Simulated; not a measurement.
A first try at a single point in a Gaussian basis of C₄H₈OS, SMILES C[C@@H]1CC[S@@]1=O, using the program's Python interface.

`energy_c4h8os.py`
```python
# -*- coding: utf-8 -*-
"""Electronic structure of the C4H8OS molecule."""

import json

import dft as az
import numpy as np

BASIS = "def2-SVPX"
XC = "PBE0"
DISPERSION = "d4"


def main():
    geometry_ang = [
        ("C", (-1.8142, 0.1937, 0.1172)),
        ("C", (-0.48, -0.1714, -0.4974)),
        ("C", (0.5905, -0.7574, 0.4591)),
        ("C", (1.7693, -0.0894, -0.282)),
        ("S", (0.6417, 1.2896, -0.8075)),
        ("O", (0.5179, 2.1824, 0.3923)),
        ("H", (-1.7025, 0.7828, 1.0334)),
        ("H", (-2.4222, 0.7711, -0.587)),
        ("H", (-2.3746, -0.7115, 0.3734)),
        ("H", (-0.61, -0.764, -1.4116)),
        ("H", (0.4924, -0.424, 1.5014)),
        ("H", (0.6313, -1.8519, 0.4777)),
        ("H", (2.6007, 0.2107, 0.3611)),
        ("H", (2.1597, -0.6607, -1.1301)),
    ]
    mol = az.Crystal.molecule()
    for symbol, xyz in geometry_ang:
        mol = mol.atom(symbol, xyz)

    calc = (
        mol.calculation()
        .basis(gaussian=BASIS)
        .functional(XC, dispersion=DISPERSION)
        .forces()
    )
    done = calc.run()
    r = done.report

    print("reference energy %16.6f eV" % r["reference_energy_ev"])
    print("total energy     %16.6f eV" % r["free_energy_ev"])
    print("occupied orbitals outside the frozen core (up, down):", r["n_occupied"], " frozen:", r["n_frozen"], " virtual:", r["n_virtual"])

    state = r["mean_field"]["state"]
    print(f"mean field: {state['energy']['hartree']:.7f} Ha, <S^2> = {abs(state['spin_squared']):.4f}, stability: {state.get('stability', {}).get('kind')}")

    symbols = [site.symbol for site in mol.cartesian_sites]
    forces = np.array(r["forces_ev_ang"])
    print("largest force", round(float(np.linalg.norm(forces, axis=1).max()), 4), "eV/A, rms", round(float(np.sqrt((forces ** 2).mean())), 4))

    charges = r["charge_distribution"]
    dipole = np.array(charges["dipole_moment_e_ang"]) * 4.803205
    print("dipole (D): {:.3f} {:.3f} {:.3f}, length {:.3f}".format(*dipole, np.linalg.norm(dipole)))
    print("atom  Mulliken   Lowdin")
    for symbol, m, l in zip(symbols, charges["mulliken_charges_e"], charges["lowdin_charges_e"]):
        print(f"{symbol:4s} {m:9.3f} {l:8.3f}")
    with open("c4h8os.json", "w") as handle:
        json.dump({k: r[k] for k in ("free_energy_ev", "reference_energy_ev", "n_occupied", "n_virtual")}, handle, indent=1)


if __name__ == "__main__":
    main()
```

```console
$ python energy_c4h8os.py
Traceback (most recent call last):
  File "energy_c4h8os.py", line 66, in <module>
    main()
    ~~~~^^
  File "energy_c4h8os.py", line 41, in main
    done = calc.run()
  ...
dft.GaussianBasisError: pseudopotentials/gaussian/def2-svpx.bse can't be read: No such file or directory (os error 2)
$ echo $?
1
```
(Library frames cut from the traceback.)

Why does it end like this?

The fault: the library has no basis set of that name. Mended:

```diff
--- before
+++ after
@@ -8,3 +8,3 @@
 
-BASIS = "def2-SVPX"
+BASIS = "def2-SVP"
 XC = "PBE0"
```

With that change:

```console
$ python energy_c4h8os.py
reference energy    -17139.965339 eV
total energy        -17140.256850 eV
occupied orbitals outside the frozen core (up, down): [28, 28]  frozen: 0  virtual: [100, 100]
mean field: -629.8821083 Ha, <S^2> = 0.0000, stability: minimum
largest force 1.6784 eV/A, rms 0.4061
dipole (D): -0.054 -3.567 -1.367, length 3.821
atom  Mulliken   Lowdin
C        0.019    0.014
C       -0.330   -0.216
C       -0.023   -0.025
C       -0.107   -0.137
S        0.471    0.719
O       -0.571   -0.432
H        0.066    0.008
H        0.051    0.010
H        0.053    0.013
H        0.079    0.011
H        0.077    0.017
H        0.054    0.006
H        0.082    0.005
H        0.080    0.005
```

`c4h8os.json`, as written:
```json
{
 "free_energy_ev": -17140.256849738216,
 "reference_energy_ev": -17139.965339120972,
 "n_occupied": [
  28,
  28
 ],
 "n_virtual": [
  100,
  100
 ]
}
```

Caveats:
- Total energies depend on the basis set; only differences at equal settings carry meaning.
- The geometry is a force-field or estimated start, not a minimum of this method, and the basis set is short of its limit.
- The Löwdin charges here are taken after orthogonalising the functions within each atom; they differ from plain Löwdin charges, and their signs can be unphysical.
- Total less reference energy is the dispersion correction.
- Wall time of the script: 8.3 s on 1 thread of Arm Neoverse V1, on a shared host, peak memory 0.37 GiB.
